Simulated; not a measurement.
For Se (R-3, No. 148), PBEsol (plane waves, PAW) gives:

```
Quantity                           Value
------------------------------  --------
equilibrium lattice constant a  10.701 Å
c axis length                    4.574 Å
```

**Question.** What does PBE-D3(BJ) (PAW) give for the same quantities?

**Answer.** 
- lattice constant a: 10.855 Å (increases by 1.4 %)
- lattice parameter c: 4.440 Å (shrinks by 2.9 %)

Changes are worked out from the printed values.

Unless a cell is named, each level is at its own relaxed cell (PBEsol 25.20, PBE-D3(BJ) 25.17 Å³/atom).

Caveats: the cell comes from a level without a dispersion term, which matters for the spacing of layers, chains or molecules (PBEsol). The program's density-functional and Hartree–Fock values are scalar-relativistic unless marked +SOC, with PAW data made under PBE.
